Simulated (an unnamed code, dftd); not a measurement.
System: C₃H₄, charge 0, singlet. C3H4 (prop-1-yne, SMILES C#CC).
B3LYP-D3(BJ)/def2-TZVP minimum from the unnamed code:
```xyz
7

C     -0.0011    -0.0004     0.2181
C     -0.0068    -0.0029     1.4176
C      0.0060     0.0025    -1.2360
H     -0.0119    -0.0051     2.4795
H      0.0152     1.0232    -1.6237
H      0.8874    -0.5130    -1.6226
H     -0.8790    -0.5002    -1.6311
```
Charge 0, spin multiplicity 1.

Property: enthalpy of formation at 298 K (by atomisation, with harmonic B3LYP-D3(BJ) thermal terms and the atoms' measured values of the G2/97 table; no spin-orbit terms), in kcal/mol. Radicals and triplets start from unrestricted determinants; spin-orbit coupling is neglected. Cores are frozen in correlated methods. Rows without X2C or -DK are non-relativistic. CBS(X,Y): correlation extrapolated as X^-3, Hartree-Fock from the larger set (Q,5: extrapolated as (X+1)exp(-9√X)). A bracket is a step between two methods taken in the basis named. The functionals are non-relativistic, so their misses hold any scalar relativity. Double hybrids freeze cores in their MP2 part. 'core' is core correlation in cc-pwCVTZ, 'X2C' scalar relativity in cc-pVTZ-DK, both at CCSD(T). For partners of very few electrons the exact lower level stands in for a higher one.

Measured: 44.4 kcal/mol, 185.8 kJ/mol (Active Thermochemical Tables 1.112 (ions: stationary electron), as tabulated in the package chemicals); atomic spin-orbit terms, which the calculations lack, would raise the computed values.

```
level                                                                            program  enthalpy of formation at 298 K (kcal/mol)  error against that value
------------------------------------------------------------------------  --------------  -----------------------------------------  ------------------------
PBE0/def2-TZVPD                                                                  unnamed                                       42.5                      -1.9
B2PLYP/def2-TZVPD                                                                unnamed                                       51.1                       6.7
B2GP-PLYP-D3(BJ)/def2-TZVPD                                              unnamed + dftd3                                       51.9                       7.5
B2GP-PLYP/def2-TZVPD                                                             unnamed                                       53.1                       8.7
MP2/cc-pV5Z                                                                      unnamed                                       36.2                      -8.2
CCSD(T)/cc-pV5Z                                                                  unnamed                                       50.6                       6.2
CCSD(T)/CBS(cc-pVTZ,cc-pVQZ) + core + X2C                                        unnamed                                       44.1                      -0.3
CCSDT(Q)/cc-pVDZ                                                                 unnamed                                       98.5                      54.1
CCSD(T)/CBS(cc-pVQZ,cc-pV5Z) + [CCSDT(Q) - CCSD(T)]/cc-pVDZ + core + X2C         unnamed                                       44.2                      -0.2
```
